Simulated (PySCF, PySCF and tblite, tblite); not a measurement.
# C₆H₁₀: conformers and averaged spectra, part 4 of 4

PySCF and tblite. Atoms count from 0.

## (23) Couplings, conformer 4: B3LYP/pcSseg-1+pcJ-1

What the job is given:

```
{"job": {"xc": "B3LYP", "basis": {"default": "pcSseg-1", "H": "pcJ-1"}, "nuclei": ["H", "F", "P", "Si", "B"], "kind": "j"}, "charge": 0, "multiplicity": 1}
C      2.625605     1.185332     0.329434
C      1.858532     0.262337     0.494866
C      0.921591    -0.840352     0.672621
C     -0.026738    -1.043009    -0.516042
C     -0.871071     0.175445    -0.872907
C     -1.783599     0.656697     0.244945
H      3.310431     2.000720     0.189763
H      1.491830    -1.767967     0.848653
H      0.341817    -0.666155     1.595221
H      0.568135    -1.342159    -1.394381
H     -0.685418    -1.896531    -0.279302
H     -0.201311     0.996432    -1.181160
H     -1.476399    -0.072562    -1.760944
H     -2.449052    -0.148707     0.597783
H     -2.420770     1.488163    -0.092305
H     -1.211180     1.021261     1.112345
```

The log of the run:

```text
coarse grid: 12720 points
cycle   1  E = -234.4733586070  dE =  3.990e-01  |g| = 4.806e-01  |ddm| = 3.319e+00
cycle   2  E = -234.4589166807  dE =  1.444e-02  |g| = 5.370e-01  |ddm| = 9.474e-01
cycle   3  E = -234.5362693531  dE = -7.735e-02  |g| = 5.444e-02  |ddm| = 5.135e-01
cycle   4  E = -234.5367766651  dE = -5.073e-04  |g| = 2.825e-02  |ddm| = 6.875e-02
cycle   5  E = -234.5369077516  dE = -1.311e-04  |g| = 1.705e-02  |ddm| = 2.917e-02
cycle   6  E = -234.5369785124  dE = -7.076e-05  |g| = 3.456e-03  |ddm| = 1.259e-02
cycle   7  E = -234.5369815083  dE = -2.996e-06  |g| = 3.651e-04  |ddm| = 3.291e-03
final grid: 120968 points
cycle   8  E = -234.5889748814  dE = -4.095e-05  |g| = 5.827e-03  |ddm| = 2.797e-02
cycle   9  E = -234.5889696764  dE =  5.205e-06  |g| = 7.327e-03  |ddm| = 1.047e-02
cycle  10  E = -234.5889831717  dE = -1.350e-05  |g| = 1.442e-03  |ddm| = 6.440e-03
cycle  11  E = -234.5889836495  dE = -4.778e-07  |g| = 4.157e-04  |ddm| = 1.170e-03
cycle  12  E = -234.5889836898  dE = -4.033e-08  |g| = 1.043e-04  |ddm| = 3.507e-04
cycle  13  E = -234.5889836926  dE = -2.745e-09  |g| = 2.020e-05  |ddm| = 1.076e-04
cycle  14  E = -234.5889836927  dE = -9.715e-11  |g| = 3.789e-06  |ddm| = 2.147e-05
converged SCF energy = -234.5889836927

Indirect spin-spin couplings (Hz)
  i      j    bonds     total        FC       PSO       DSO        SD
  6 H    7 H    4     -4.348    -4.101     1.276    -1.522         -
  6 H    8 H    4     -4.287    -4.048     1.248    -1.487         -
  6 H   10 H    5     -0.194     0.025     1.080    -1.299         -
  6 H   12 H    6     -0.184    -0.016     0.698    -0.866         -
  6 H   13 H    7     -0.180    -0.016     0.719    -0.883         -
  7 H    8 H    2    -19.717   -19.710     1.936    -1.943         -
  7 H    9 H    3      4.689     4.731     0.172    -0.214         -
  7 H   10 H    3      3.726     3.766     0.160    -0.200         -
  7 H   11 H    4     -0.828    -0.594     1.307    -1.541         -
  7 H   12 H    4      0.387     0.578     1.429    -1.619         -
  7 H   14 H    5     -0.355    -0.150     1.249    -1.454         -
  8 H    9 H    3     15.347    15.709     2.333    -2.695         -
  8 H   10 H    3      4.905     4.929     0.114    -0.137         -
  8 H   11 H    4     -0.433    -0.264     0.586    -0.755         -
  8 H   12 H    4     -0.966    -0.726     1.334    -1.574         -
  8 H   14 H    5     -0.206    -0.087     0.786    -0.906         -
  8 H   15 H    5      0.180    -0.221    -2.080     2.481         -
  9 H   10 H    2    -14.883   -14.856     1.952    -1.979         -
  9 H   11 H    3      3.730     3.774     0.131    -0.175         -
  9 H   12 H    3      4.100     4.153     0.089    -0.141         -
  9 H   13 H    4     -0.545    -0.319     1.266    -1.492         -
  9 H   14 H    4      1.050     1.257     1.437    -1.644         -
  9 H   15 H    4     -0.862    -0.607     1.363    -1.618         -
 10 H   11 H    3     14.572    14.964     2.320    -2.712         -
 10 H   12 H    3      3.713     3.791     0.247    -0.325         -
 10 H   14 H    4     -0.609    -0.383     1.218    -1.444         -
 10 H   15 H    4     -0.419    -0.252     0.584    -0.751         -
 11 H   12 H    2    -15.589   -15.571     1.921    -1.939         -
 11 H   13 H    3     16.335    16.734     2.359    -2.758         -
 11 H   14 H    3      3.014     3.138     0.384    -0.508         -
 11 H   15 H    3      5.089     5.176     0.210    -0.297         -
 12 H   13 H    3      3.380     3.535     0.529    -0.684         -
 12 H   14 H    3      4.926     5.043     0.289    -0.407         -
 12 H   15 H    3     16.747    17.156     2.364    -2.773         -
 13 H   14 H    2    -14.492   -14.350     2.386    -2.528         -
 13 H   15 H    2    -13.272   -13.166     2.260    -2.365         -
 14 H   15 H    2    -15.056   -14.942     2.301    -2.416         -
```

Run time: 21 s. Hardware: 1 thread of Arm Neoverse V2, shared host; peak memory 0.9 GiB.

Key values: HOMO -7.38 eV, LUMO 0.76 eV; dipole 0.69 D.

## (24) Averages: properties at PBE0/pcSseg-1

What the job is given:

```
{"job": {"study": "conf", "smiles": "C#CCCCC", "search": {"seed": 6986, "n_embed": 90, "ff_keep": 18, "window": 4.0, "nmax": 7, "temps": [180, 230, 298.15, 330, 400], "t_ref": 298.15, "order": 0.001, "geom": true}, "level": {"nmr": {"xc": "PBE0", "basis": "pcSseg-1"}, "sp": {"xc": "PBE0", "basis": "def2-TZVP"}, "j": {"xc": "B3LYP", "basis": {"default": "pcSseg-1", "H": "pcJ-1"}, "nuclei": ["H", "F", "P", "Si", "B"], "top": 4}}, "kind": "conf"}, "charge": 0, "multiplicity": 1}
C     -3.088685     0.373512     0.395364
C     -2.171646     0.172262    -0.370370
C     -1.056086    -0.080402    -1.275069
C      0.244955    -0.460261    -0.561262
C      0.798978     0.638301     0.334219
C      2.079440     0.237124     1.048318
H     -3.905979     0.552829     1.068680
H     -1.344958    -0.882771    -1.974794
H     -0.890224     0.818687    -1.894795
H      0.073324    -1.372812     0.035153
H      0.992993    -0.727421    -1.327407
H      0.978046     1.543181    -0.273806
H      0.029758     0.920119     1.073275
H      1.917773    -0.642325     1.692431
H      2.458454     1.049777     1.686281
H      2.876257    -0.022366     0.332369
```

The log of the run:

```text
conformer  sym    E(xTB)   E(DFT)   G(298.15 K)  weight  dipole/D
    1     C1      0.000    0.000    0.000   0.4184    0.769
    2     Cs      0.031    0.083    0.363   0.2269    0.972
    3     C1      0.580    0.675    0.686   0.1315    1.020
    4     C1      0.539    0.297    0.417   0.2069    0.773
    5     C1      1.094    1.729    1.927   0.0162    0.850

mean shielding (ppm) by class
class atoms           180 K      230 K   298.15 K      330 K      400 K
  0 C  0            109.768    109.778    109.787     109.79    109.792
  1 C  1             97.218     97.228      97.22     97.212      97.19
  2 C  2            164.099     164.27    164.417    164.465     164.54
  3 C  3             151.12    151.226    151.323    151.357    151.418
  4 C  4            159.956    160.048    160.102    160.111    160.113
  5 C  5            168.922    169.077    169.212    169.256    169.325
  6 H  6             29.465     29.466     29.467     29.468     29.468
  7 H  7,8           29.114     29.117     29.119      29.12     29.122
  8 H  9,10          29.989     29.979     29.968     29.964     29.957
  9 H  11,12         29.931     29.926     29.922      29.92     29.918
 10 H  13,14,15      30.288     30.293     30.296     30.297     30.297
```

The search (ETKDG and KDG, MMFF94s, GFN2-xTB) embedded 90 structures, kept 5 distinct ones after the force field and 5 after xTB; 5 were carried on (window 4.0 kcal/mol at the search's own energies). Energies: PBE0/def2-TZVP with D3(BJ).

Conformer by conformer (298 K):

```tsv
no.	group	mirror pair	ΔE xTB	ΔE DFT	ΔG	weight (%)	μ (D)	C1–C2–C3–C4 (°)	C2–C3–C4–C5 (°)	A, B, C (GHz)
1	C1	yes	0.00	0.00	0.00	41.8	0.77	-63	179	7.51, 1.75, 1.52
2	Cs	no	0.03	0.08	0.36	22.7	0.97	-180	-180	15.00, 1.32, 1.25
3	C1	yes	0.58	0.68	0.69	13.2	1.02	-178	-65	12.01, 1.46, 1.40
4	C1	yes	0.54	0.30	0.42	20.7	0.77	-58	-60	5.78, 2.14, 1.88
5	C1	yes	1.09	1.73	1.93	1.6	0.85	78	-66	5.26, 2.47, 1.82
```

Energies in kcal/mol. ΔG holds xTB vibrations and rotation, symmetry numbers and mirror pairs.

Weights (%) by temperature:

```tsv
no.	180 K	230 K	298 K	330 K	400 K
1	50.0	45.8	41.8	40.4	38.0
2	25.5	24.2	22.7	22.1	21.1
4	16.9	19.1	20.7	21.1	21.7
3	7.3	10.2	13.2	14.2	16.0
5	0.3	0.7	1.6	2.1	3.2
```

Other ways of weighting, at the same temperature:

```tsv
scheme	1	2	4	3	5	mean μ (D)
DFT free energy	42	23	21	13	2	0.85
DFT energy, symmetry counted	41	18	25	13	2	0.84
DFT energy alone	35	30	21	11	2	0.86
xTB energy, symmetry counted	41	20	17	16	7	0.85
xTB free energy	42	25	14	15	5	0.86
lowest conformer only	100	0	0	0	0	0.77
equal weights	20	20	20	20	20	0.88
conformers found from three starts alone	0	63	0	37	0	0.99
```

Shifts against references run at the same level ($^{1}$H TMS 31.27, $^{13}$C TMS 184.4 ppm of shielding), by class of atoms, at 298 K:

```tsv
atoms	environment	no. 1	no. 2	no. 4	average
C1	alkyne carbon	87.4	87.3	86.1	87.2
C0	terminal alkyne carbon	75.0	73.7	75.1	74.6
C3	sp3 CH2	33.3	35.2	30.4	33.1
C4	sp3 CH2	24.5	26.7	20.7	24.3
C2	propargylic sp3 CH2	21.0	21.7	16.7	20.0
C5	methyl carbon	16.3	16.3	12.6	15.2
H7, H8	hydrogen on a propargylic sp3 CH2	2.21	2.02	2.24	2.15
H6	hydrogen on a terminal alkyne carbon	1.81	1.80	1.78	1.80
H11, H12	hydrogen on an sp3 CH2	1.39	1.09	1.56	1.34
H9, H10	hydrogen on an sp3 CH2	1.19	1.34	1.34	1.30
H13, H14, H15	hydrogen on a methyl carbon	1.00	1.02	0.90	0.97
```

Couplings (Hz, B3LYP/pcSseg-1+pcJ-1; one pair named for each class), from conformers that hold 98 % of the weight:

```tsv
pair	bonds	no. 1	no. 2	no. 4	average
H7–H8	2	-19.4	-19.1	-19.7	-19.4
H11–H12	2	-14.9	-14.7	-15.6	-15.1
H9–H10	2	-14.5	-14.8	-14.9	-14.8
H13–H14	2	-14.2	-14.2	-14.3	-14.2
H9–H11	3	14.6	14.6	3.7	10.8
H11–H13	3	8.2	8.1	8.2	8.2
H7–H9	3	3.5	14.9	4.8	8.0
H7–H10	3	9.9	4.5	9.5	7.9
H9–H12	3	4.3	4.3	9.3	6.1
H6–H7	4	-4.3	-4.3	-4.3	-4.3
```

Effective distances for nuclear Overhauser effects, ⟨r⁻⁶⟩^(−1/6) over all pairs of two classes (Å): H7···H9 2.60; H11···H13 2.63; H9···H11 2.64; H7···H11 3.00; H9···H13 3.03; H7···H13 3.49.

## (25) Results

The summary covers parts 1 to 4.

```
                                quantity                                                value
                              conformers  5; the first in weight is no. 1 (C1), 42 % at 298 K
                 root-mean-square dipole                                               0.86 D
averaged $^{13}$C shifts (PBE0/pcSseg-1)               87.2, 74.6, 33.1, 24.3, 20.0, 15.2 ppm
 averaged $^{1}$H shifts (PBE0/pcSseg-1)                     2.15, 1.80, 1.34, 1.30, 0.97 ppm
```

In words: Conformer 1 leads with 42 % at 298 K, and its share goes from 50 % at 180 K to 38 % at 400 K. Among conformers over 5 %, C4 differs by 6.0 ppm, while the average moves by 0.2 ppm from 180 to 400 K. Among vicinal couplings, H7–H9 differs most between the conformers listed (3.5 for no. 1, 14.9 for no. 2, 4.8 for no. 4; average 8.0 Hz).
